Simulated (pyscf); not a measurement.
This saddle point was located with ωB97X-D3(BJ)/def2-SVP in PySCF.

```xyz
12

N      0.4617     1.0384     0.5971
Ga    -1.0219    -0.0744    -0.0572
N     -0.4870    -1.5135    -1.0555
N     -2.5903     0.8346    -0.3445
H      1.4235     0.7982     0.3580
H      0.3475     2.0509     0.5456
H      0.4518    -1.8811    -0.9387
H     -1.1326    -2.2845    -1.1949
H     -3.1230     1.1357     0.4661
H     -3.2297     0.4744    -1.0463
H     -0.1699     0.3531     1.6135
H     -0.9060    -0.3040     1.8754
```

Surface: singlet, charge 0. Lowest wavenumbers (cm⁻¹): 1395i, 124, 148, 170, 216.

Question: What reaction is this the transition state of?

Answer: H₂N–Ga(NH₂)–NH₂ (SMILES [NH2][Ga]([NH2])[NH2]) + H₂ (SMILES [H][H]) ⇌ NH₃ (SMILES N) + H₂N–GaH–NH₂ (SMILES [NH2][GaH][NH2]), a four-centre exchange read from left to right: Ga–N, H–H broken and H–N, Ga–H formed. At ωB97M-D3(BJ)/def2-TZVP it lies +25.7 kcal/mol from the left side and +26.0 kcal/mol from the right (each side as separated species at their lowest minima found). On the product side the descent ends in an adduct with a Ga–N contact, 17.9 kcal/mol under the separated species and 42.2 kcal/mol under the saddle at ωB97X-D3(BJ)/def2-TZVP. What is counted as broken (Ga–N) persists as a longer contact in the product adduct; parting that adduct is a step of its own. At the saddle there is also a short Ga–H contact that neither side keeps. This is the saddle that the search found; another between the same sides may lie lower. Elements up to Kr have no core potential and no relativistic terms here.
